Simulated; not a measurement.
# C2H2F2O, SMILES F[C@@H]1O[C@@H]1F: vertical energies of changing the electron count

Computed with the program's Python interface.

The script, `ip_c2h2f2o.py`:
```python
# -*- coding: utf-8 -*-
"""Vertical ionisation energy of C2H2F2O."""

import dft as az
from ase import Atoms


def energy(molecule, charge=0, unpaired=0):
    calc = molecule.calculation().basis(gaussian="def2-TZVP").functional("cam_b3lyp")
    if charge:
        calc = calc.charge(charge)
    if unpaired:
        calc = calc.spin("collinear", total=unpaired)
    return calc.run(threads=1, pin="off").report["free_energy_ev"]

atoms = Atoms(["F", "C", "O", "C", "F", "H", "H"], positions=[
    (1.466, 0.472, -0.9455),
    (0.7316, 0.0592, 0.1507),
    (0.0989, -1.2217, 0.0677),
    (-0.7461, -0.068, 0.0141),
    (-1.3279, 0.2316, -1.2037),
    (1.1819, 0.3747, 1.0779),
    (-1.4044, 0.1521, 0.8388),
])
c2h2f2o = az.Crystal.molecule_from_ase(atoms)

# delta-SCF style differences, no relaxation
parent = energy(c2h2f2o, 0, 0)
cation = energy(c2h2f2o, 1, 1)
print(f"E(N)   = {parent:.5f} eV")
print(f"E(N-1) = {cation:.5f} eV  (1 unpaired)")
print(f"vertical ionisation energy {cation - parent:.3f} eV")
```

Running `python ip_c2h2f2o.py` prints:
```text
E(N)   = -9586.87407 eV
E(N-1) = -9575.12303 eV  (1 unpaired)
vertical ionisation energy 11.751 eV
```

At this unrelaxed geometry removing an electron costs 11.75 eV.

Total energies depend on the basis set; only differences at equal settings carry meaning. The geometry is a force-field or estimated start, not a minimum of this method, and the basis set is short of its limit. All parts are taken at fixed geometry, without zero-point energy. At an unrelaxed start these energies can be a whole eV from those at the minimum, and a small affinity can change sign. Timing: 15 s on 1 thread of Arm Neoverse V2 (shared host), peak memory 0.48 GiB.
